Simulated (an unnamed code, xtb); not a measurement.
Pulling on the C1–F2 bond in CH3F (SMILES CF) (multiplicity 1 held, fragments rigid). Energies count from the point at 1.389 Å.
Geometry at that point (charge 0, multiplicity 1):
```xyz
5

C     -0.62648     0.09106     0.06074
F      0.74205    -0.10786    -0.07194
H     -0.90565    -0.06687     1.10338
H     -0.86463     1.11201    -0.24081
H     -1.14932    -0.62078    -0.57951
```

```
level                                  energy at R = 4.446 Å (kcal/mol)  cost
-------------------------------------  --------------------------------  ----
GFN2-xTB                                                         116.98     -
R-HF/cc-pVTZ                                                     211.52     -
U-HF/cc-pVTZ                                                      75.74     -
R-PBE/cc-pVTZ                                                    139.97    ×1
U-r2SCAN/cc-pVTZ                                                 114.86     -
R-B3LYP/cc-pVTZ                                                  155.70  ×0.8
R-wB97X-V/cc-pVTZ                                                187.85    ×2
U-wB97X-V/cc-pVTZ                                                121.77     -
R-MP2/cc-pVTZ                                                    169.69     -
U-MP2/cc-pVTZ                                                    123.72     -
CASSCF(6,4)/cc-pVTZ                                               96.64     -
SC-NEVPT2 on CASSCF(6,4)/cc-pVTZ                                 121.50     -
FIC-NEVPT4(SD) on CASSCF(6,4)/cc-pVTZ                            116.27     -
FIC-MRCISD+Q on CASSCF(6,4)/cc-pVTZ                              115.57     -
```

The rows run from 75.74 (U-HF/cc-pVTZ) to 211.52 kcal/mol (R-HF/cc-pVTZ).

Restricted levels (R-, RO-) in cc, def2 and unpolarised 6-31G sets keep to the state of the molecule at rest. U- levels take the lowest unrestricted solution at each point, which mixes spins at long bonds. Active spaces are followed from a long bond inwards. Levels need not reach the same state.

Cores are frozen in the correlated methods.

Doubts at one or more of the structures used: a restricted determinant that unrestricted orbitals would lower (R-HF/cc-pVTZ, R-PBE/cc-pVTZ, R-B3LYP/cc-pVTZ, R-wB97X-V/cc-pVTZ, R-MP2/cc-pVTZ); a spin-contaminated determinant (U-HF/cc-pVTZ, U-r2SCAN/cc-pVTZ, U-wB97X-V/cc-pVTZ, U-MP2/cc-pVTZ); active orbitals that take no part (CASSCF(6,4)/cc-pVTZ, SC-NEVPT2 on CASSCF(6,4)/cc-pVTZ, FIC-NEVPT4(SD) on CASSCF(6,4)/cc-pVTZ, FIC-MRCISD+Q on CASSCF(6,4)/cc-pVTZ).

Codes used: unnamed code; xtb for the GFN methods. Values without a source in brackets are computed. The GFN methods have no spin term and hold the electronic entropy of 300 K.

Costs are rough ratios of core time to R-PBE/cc-pVTZ (about 3 s over the structures, on one shared machine); a dash marks a level with no comparable run of its own.
